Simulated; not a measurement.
Input file:

```yaml
crystal:
  periodic: [false, false, false]
  atoms:
    - {symbol: O, position_ang: [0.000000, 0.000000, -1.370973]}
    - {symbol: C, position_ang: [0.000000, 0.000000, -0.218248]}
    - {symbol: Si, position_ang: [0.000000, 0.000000, 1.589221]}
basis:
  gaussian: {orbitals: cc-pVDZ}
magnetization: {spin_polarized: true, initial_magnetization: 4}
hamiltonian: {xc: {name: r2SCANh}}
```

```sh
$ dft run in.yaml --threads 1 --pin off --events-out ev --progress --plain --max-ram 2393MiB
```

Question: Roughly how long does this take on 1 thread of Arm Neoverse V1, shared host, and how much host memory?

Answer: 3.9 s wall and 0.16 GiB.

```
447 factors; integrals over basis functions are off by at most 1.3e-3 eV
mean field evaluation 1: about -10945.4322 eV, gradient 3.1e1 eV
mean field evaluation 2: about -10833.2585 eV, gradient 1.3e2 eV
mean field evaluation 4: about -10950.7453 eV, gradient 1.5e1 eV
mean field evaluation 8: about -10951.7488 eV, gradient 1.3e-1 eV
mean field evaluation 16: about -10951.7491 eV, gradient 4.1e-4 eV
mean field -10951.74905003 eV, -402.4693542264 hartree, gradient 4.7e-5 eV, S^2 6.005242; 1 other end points of the search recorded, 0 dependent functions left out
reference -10951.74905696 eV, -402.4693544812 hartree; 16, 12 occupied and 30, 34 virtual orbitals, 447 factors
Total energy: -10951.74905696 eV, -402.4693544812 hartree
```
